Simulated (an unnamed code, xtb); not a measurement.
## Ranking isomers of C3H2ClNS

4 gas-phase structures of C3H2ClNS, from a drawn sample of its isomers (lower ones may exist). Each was relaxed with GFN2-xTB:

A. `Clc1cncs1`, a singlet
B. `Clc1ccns1`, a singlet
C. `Clc1cnsc1`, a singlet
D. `Clc1cscn1`, a singlet

Estimate their order in r2SCAN-D4/def2-SVP//GFN2-xTB energy at these geometries, lowest first.

Calculated order at r2SCAN-D4/def2-SVP//GFN2-xTB: D (0.000), A (0.139), C (0.294), B (0.324) eV. Less than 1 kcal/mol parts C and B, so the order within that pair means little.

Energies above the lowest of each column, in eV; the last columns are at r2SCAN-D4/def2-SVP geometries:

```json
{"structure": "D", "GFN2-xTB": "0.000", "HF/STO-3G": "0.000", "r2SCAN-D4/def2-SVP//GFN2-xTB": "0.000", "r2SCAN-D4/def2-SVP": "0.000", "CCSD(T)/def2-SVP + ΔMP2/def2-TZVPP": "0.000"}
{"structure": "A", "GFN2-xTB": "0.089", "HF/STO-3G": "0.102", "r2SCAN-D4/def2-SVP//GFN2-xTB": "0.139", "r2SCAN-D4/def2-SVP": "0.140", "CCSD(T)/def2-SVP + ΔMP2/def2-TZVPP": "0.148"}
{"structure": "C", "GFN2-xTB": "0.106", "HF/STO-3G": "0.231", "r2SCAN-D4/def2-SVP//GFN2-xTB": "0.294", "r2SCAN-D4/def2-SVP": "0.277", "CCSD(T)/def2-SVP + ΔMP2/def2-TZVPP": "0.129"}
{"structure": "B", "GFN2-xTB": "0.189", "HF/STO-3G": "0.298", "r2SCAN-D4/def2-SVP//GFN2-xTB": "0.324", "r2SCAN-D4/def2-SVP": "0.313", "CCSD(T)/def2-SVP + ΔMP2/def2-TZVPP": "0.189"}
```

Every level run on D puts it lowest or level with the lowest. CCSD(T)/def2-SVP + ΔMP2/def2-TZVPP orders those it was run on as D (0.000), C (0.129), A (0.148), B (0.189) eV. Less than 1 kcal/mol parts C and A; A and B, so the order within those pairs means little. The ΔMP2 step shifts differences by up to 0.165 eV, which makes them less sure. ΔMP2 is the change of the MP2 energy from the smaller to the larger basis.

Over these structures GFN2-xTB departs from r2SCAN-D4/def2-SVP//GFN2-xTB by 0.068 eV on average once a common shift is removed. The r2SCAN-D4/def2-SVP//GFN2-xTB energy: about 1.9 s on a shared host (unnamed code, xtb 6.7.1).

Hardware for the timed run behind this: 2 threads of Intel Xeon at 2.7 GHz. The machine was shared with other jobs. The unnamed code was a development build.
